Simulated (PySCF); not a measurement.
# C₄H₆, SMILES `C1[C@H]2[C@@H]1C2` (charge 0, multiplicity 1)

The numbers are results of B3LYP-D3(BJ)/def2-TZVP run with PySCF, not measurements.

```yaml
HOMO: -6.79 eV
dipole_moment: 0.72 D
LUMO: 1.45 eV
HOMO–LUMO gap: 8.24 eV
total_energy: -4245.48 eV
cost: about 40 core-seconds (a rough figure)
```

```xyz
10

C      0.0582    -1.6848     2.1878
C      1.3147    -1.3148     1.4678
C      0.8182    -1.4478     0.0643
C      0.0281    -0.6844     1.0777
H     -0.0603    -1.3028     3.1961
H     -0.3760    -2.6709     2.0263
H      2.2139    -0.8565     1.8408
H      0.4492    -2.4136    -0.2795
H      1.3323    -0.8685    -0.6950
H     -0.2554     0.3535     1.0921
```
